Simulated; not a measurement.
System: As, charge 0, quartet.

Property: first ionisation energy (As+ (triplet) against As (quartet)), in eV. Open shells are spin-unrestricted; no spin-orbit coupling. Correlated methods leave the cores frozen (noble-gas shells, and filled d and f shells in the p block). No relativity. CBS(X,Y): correlation extrapolated as X^-3, Hartree-Fock from the larger set. A bracket is a step between two methods taken in the basis named. Double hybrids freeze cores in their MP2 part.

Measured: 9.79 eV (NIST values in pymatgen's periodic table), between the lowest fine-structure levels.

Question: How far off this value is PBE/def2-TZVPD, in which direction, and which of these levels come nearer: r2SCAN/def2-TZVPD, PBE0/def2-TZVPD, B2PLYP/def2-TZVPD, CCSD(T)/CBS(aug-cc-pVTZ,aug-cc-pVQZ)?

Answer: PBE gives 9.90 eV, 0.11 eV above it. Errors of the others: r2SCAN/def2-TZVPD 0.33; PBE0/def2-TZVPD 0.18; B2PLYP/def2-TZVPD 0.01; CCSD(T)/CBS(aug-cc-pVTZ,aug-cc-pVQZ) 0.18; CCSD(T)/CBS(aug-cc-pVTZ,aug-cc-pVQZ) + [CCSDT(Q) - CCSD(T)]/aug-cc-pVQZ + [CCSDTQ - CCSDT(Q)]/aug-cc-pVTZ 0.19 eV. Nearer than PBE: B2PLYP/def2-TZVPD. The coupled-cluster levels lie above the measured value mainly because spin-orbit coupling is left out: it lowers the ground level of As+ (3P0) below the average of its triplet levels, while the quartet of As has no such first-order splitting. The closeness of B2PLYP to the measured value therefore rests partly on a cancellation of errors.
